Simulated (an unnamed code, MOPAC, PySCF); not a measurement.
Pair of molecules: C2H2 (SMILES C#C) (first 4 atoms) with C2H2 (SMILES C#C); geometry from B3LYP-D3(BJ)/def2-TZVP, rigid monomers moved along the line of their centres of mass till H4···C6 is 3.10 Å.
(charge 0, multiplicity 1):
```xyz
8

C      0.0274    -0.0638    -1.1616
C     -0.0176     0.0086     0.0329
H      0.0669    -0.1278    -2.2216
H     -0.0559     0.0714     1.0955
C     -0.3586     0.5146     4.2103
C      0.3454    -0.4500     4.1261
H     -0.9832     1.3713     4.2890
H      0.9700    -1.3070     4.0511
```

Monomers are frozen at their geometry in the pair; levels with a basis set take the counterpoise correction. Rows marked so take none.

Frozen-core correlation. CBS(a, b) extrapolates the correlation energy as X⁻³ and adds the Hartree–Fock energy of set b. Rows in 6-311+G**, 6-31G*, STO-3G carry no dispersion term and start afresh at each structure (6-31G* with six Cartesian d functions). MP2/6-31G* freezes PySCF's default core. The state that AM1 reach isn't checked.

Codes used: the unnamed code with Gaussian orbitals; MOPAC for AM1 (differences of heats of formation); PySCF for 6-311+G** rows, 6-31G* rows, STO-3G rows, the dispersion terms. Each number belongs to the level named beside it.

Other levels give for the interaction energy: PBE/def2-TZVPPD -4.4; B3LYP/def2-TZVPPD -2.9; B3LYP-D3(BJ)/def2-TZVPPD -5.6; wB97M-V/def2-TZVPPD -5.2; MP2/CBS(aug-cc-pVDZ, aug-cc-pVTZ) + ΔCCSD(T)/aug-cc-pVDZ -5.2 kJ/mol.

Common cheap choices:

| level | interaction energy (kJ/mol) | less -5.2 (MP2/CBS(aug-cc-pVDZ, aug-cc-pVTZ) + ΔCCSD(T)/aug-cc-pVDZ) |
|---|---|---|
| AM1 | -0.6 | 4.6 |
| HF/STO-3G (no counterpoise) | -1.7 | 3.5 |
| BP86/6-31G* (no counterpoise) | -4.6 | 0.6 |
| B3LYP/6-31G* (no counterpoise) | -5.9 | -0.7 |
| B3LYP/6-311+G** (no counterpoise) | -3.2 | 2.0 |
| M06-2X/6-31G* (no counterpoise) | -6.6 | -1.4 |
| MP2/6-31G* | -4.3 | 0.9 |
| MP2/6-31G* (no counterpoise) | -6.9 | -1.7 |
